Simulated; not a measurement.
CH2O, SMILES `C=O` (charge 0, multiplicity 3).

Cartesian coordinates (Å):
SMILES: O=C
```xyz
4

C     -0.0505     0.0184     0.0737
O      1.1909    -0.1882     0.4046
H     -0.7170    -0.8309     0.2823
H     -0.4466     0.9894     0.4046
```
Charge 0, spin multiplicity 3.

Frozen-core energies in 6-31g from the program at a geometry from B3LYP-D3(BJ)/def2-TZVP; the HF reference has <S^2> = 2.01 and the T1 diagnostic is 0.028.

```tsv
level	energy (Ha)	difference from CCSDTQ (mHa)
HF	-113.74775	187.88
MP2	-113.90729	28.34
CCSD	-113.93119	4.44
CCSD(T)	-113.93468	0.95
CCSDT	-113.93528	0.36
CCSDT(Q)	-113.93565	-0.01
CCSDTQ	-113.93563	0.00
```
